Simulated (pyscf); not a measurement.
`[CH3][In][CH3]` [doublet] -> `[CH2][InH][CH3]` [doublet], a hydrogen shift (doublet surface; C–H broken, H–In formed). Structures and frequencies: ωB97X-D3(BJ)/def2-SVP in PySCF. Energies in kcal/mol from the reactant's lowest minimum found.

Small-basis levels: PySCF, no dispersion term, spherical d functions. AM1 to PM7: differences of heats of formation from MOPAC, which are fitted to 298 K values and so differ in kind from electronic energies by zero-point and thermal terms. GFN2-xTB: tblite. Open shells are spin-unrestricted. 

```
level                    barrier  reaction energy
-----------------------  -------  ---------------
MP2/6-31G*+LANL2DZ          78.1            +34.0
PBE/6-31G*+LANL2DZ          63.1            +33.9
B3LYP/6-31G*+LANL2DZ        65.7            +29.8
B3LYP/6-311+G**+LANL2DZ     64.2            +29.7
B3LYP/def2-SVP              67.4            +33.5
GFN2-xTB                    67.9            +41.7
AM1                         59.3            +24.4
PM3                            ?            +27.9
PM7                         82.3            +53.7
ωB97M-D3(BJ)/def2-TZVP         ?            +31.8
```

Task: Some entries are withheld; supply them.

Result: 
- PM3, barrier: 54.7
- ωB97M-D3(BJ)/def2-TZVP, barrier: 68.3

Against the last row the barrier runs from -13.7 (PM3) to +13.9 kcal/mol (PM7). ωB97M-D3(BJ)/def2-TZVP has limits of its own. The same reactants have a lower exit, to CH₃• + H₃C–In [singlet] (no saddle found, reaction energy +28.1 kcal/mol at ωB97M-D3(BJ)/def2-TZVP, against a barrier of 68.3 and a reaction energy of +31.8 kcal/mol here). This is the saddle that the search found; another between the same sides may lie lower. In the def2 sets elements past Kr carry core potentials, without spin-orbit coupling.
